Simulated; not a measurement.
The input, for the program:

```yaml
crystal:
  periodic: [false, false, false]
  atoms:
    - {symbol: Ge, position_ang: [0.000000, -0.325890, 0.000000]}
    - {symbol: F, position_ang: [0.000000, 0.623017, -1.456249]}
    - {symbol: F, position_ang: [0.000000, 0.623017, 1.456249]}
basis:
  gaussian: {orbitals: cc-pVDZ}
magnetization: {spin_polarized: true, initial_magnetization: 0}
hamiltonian: {xc: {name: B3LYP}}
correlation: {method: ccsd_t, electrons: outside_noble_gas}
accuracy: high
```

```sh
$ dft run in.yaml --threads 1 --pin off --events-out ev --progress --plain --max-ram 2393MiB
```

Output:

```
1070 factors; integrals over basis functions are off by at most 4.4e-9 eV
mean field evaluation 1: about -61950.3332 eV, gradient 3.4e1 eV
mean field evaluation 2: about -61950.3623 eV, gradient 3.4e1 eV
mean field evaluation 4: about -61954.1409 eV, gradient 1.4e0 eV
mean field evaluation 8: about -61954.1615 eV, gradient 6.9e-3 eV
mean field evaluation 16: about -61954.1615 eV, gradient 1.4e-6 eV
mean field -61954.16150229 eV, -2276.7734411703 hartree, gradient 2.9e-8 eV, S^2 0.000000; 0 other end points of the search recorded, 0 dependent functions left out
16 core orbitals not correlated: weight in the atoms' cores, before any rotation towards them, 0.934 or more for the frozen orbitals, at most 0.065 for the correlated occupied ones
reference -61885.50126419 eV, -2274.2502239598 hartree; 9, 9 occupied and 30, 30 virtual orbitals, 1070 factors
second order -13.17590967 eV of doubles, -0.49595738 eV of singles
cycle   1  -12.55800211 eV  change     1.1e0 eV  update   1.5e-1
cycle   2  -13.07203336 eV  change   -5.1e-1 eV  update   7.7e-2
cycle   3  -13.18168281 eV  change   -1.1e-1 eV  update   1.2e-2
cycle   4  -13.18590860 eV  change   -4.2e-3 eV  update   3.9e-3
cycle   5  -13.18452079 eV  change    1.4e-3 eV  update   1.3e-3
cycle   6  -13.18497886 eV  change   -4.6e-4 eV  update   5.2e-4
cycle   7  -13.18505193 eV  change   -7.3e-5 eV  update   1.7e-4
cycle   8  -13.18511612 eV  change   -6.4e-5 eV  update   7.0e-5
cycle   9  -13.18517277 eV  change   -5.7e-5 eV  update   2.2e-5
cycle  10  -13.18517356 eV  change   -7.8e-7 eV  update   6.3e-6
cycle  11  -13.18517127 eV  change    2.3e-6 eV  update   1.6e-6
cycle  12  -13.18517295 eV  change   -1.7e-6 eV  update   5.7e-7
cycle  13  -13.18517251 eV  change    4.4e-7 eV  update   2.0e-7
cycle  14  -13.18517267 eV  change   -1.6e-7 eV  update   6.2e-8
cycle  15  -13.18517265 eV  change    2.4e-8 eV  update   2.8e-8
cycle  16  -13.18517222 eV  change    4.3e-7 eV  update   7.2e-8
cycle  17  -13.18517226 eV  change   -4.4e-8 eV  update   2.1e-8
cycle  18  -13.18517225 eV  change    9.8e-9 eV  update   6.7e-9
cycle  19  -13.18517225 eV  change   -1.4e-9 eV  update   2.4e-9
cycle  20  -13.18517225 eV  change  -8.8e-10 eV  update  7.3e-10
perturbative correction -0.35299453 eV, -0.0129723096 hartree
Total energy: -61899.03943097 eV, -2274.7477424124 hartree
```

Ran on 1 thread of Arm Neoverse V2, shared host: 7.5 s wall, 0.21 GiB peak host memory.
